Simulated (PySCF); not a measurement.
**Complexes of dimethyl ether**

Gas-phase complexes of dimethyl ether, each in one structure from a short search with a few starts, optimised by PBE0-D3(BJ)/def2-SVPD; other ways of binding may lie lower. Energies in kcal/mol, wB97M-D3(BJ)/def2-SVPD, counterpoise-corrected (PySCF): interaction is complex less parts frozen as they stand in it, binding adds what it costs to deform them. Contacts are written partner···dimethyl ether; electrostatic, Pauli and orbital are terms of the uncorrected same energy, whose rest is dispersion or correlation.

1 other partner is left out, for which the search missed the form known or expected to bind best.

No frequency run checks that these structures are minima.

(1) Order these partners of dimethyl ether by binding energy, strongest first: bromine, sulfur trioxide, phosphorus trifluoride, fluoroform, fluorosilane, selenium difluoride, acetylene.

Results:

(1) sulfur trioxide (-16.0), selenium difluoride (-10.8), fluorosilane (-7.0), phosphorus trifluoride (-5.7), bromine (-5.4), fluoroform (-4.0), acetylene (-3.4).
```tsv
partner	contact	distance (Å)	binding	interaction	electrostatic	Pauli	orbital
sulfur trioxide	S···O	2.11	-16.0	-20.4	-52.2	74.9	-42.2
selenium difluoride	Se···O	2.38	-10.8	-11.6	-29.4	36.9	-18.5
fluorosilane	Si···O	2.45	-7.0	-8.4	-20.5	25.3	-12.2
phosphorus trifluoride	P···O	2.60	-5.7	-5.8	-15.6	19.2	-8.7
bromine	Br···O	2.54	-5.4	-5.6	-16.1	21.1	-10.2
fluoroform	H···O	2.13	-4.0	-4.0	-5.9	5.0	-3.1
acetylene	H···O	2.08	-3.4	-3.5	-5.3	5.2	-3.6
```

Time and hardware: 7 timed runs behind this (inputs of 11 to 14 atoms) needed 40 s to 2.4 min of wall time each (median 72 s), on one thread of various AMD EPYC, Arm Neoverse and Intel Xeon processors. The hosts were shared with other jobs, which can slow a run.
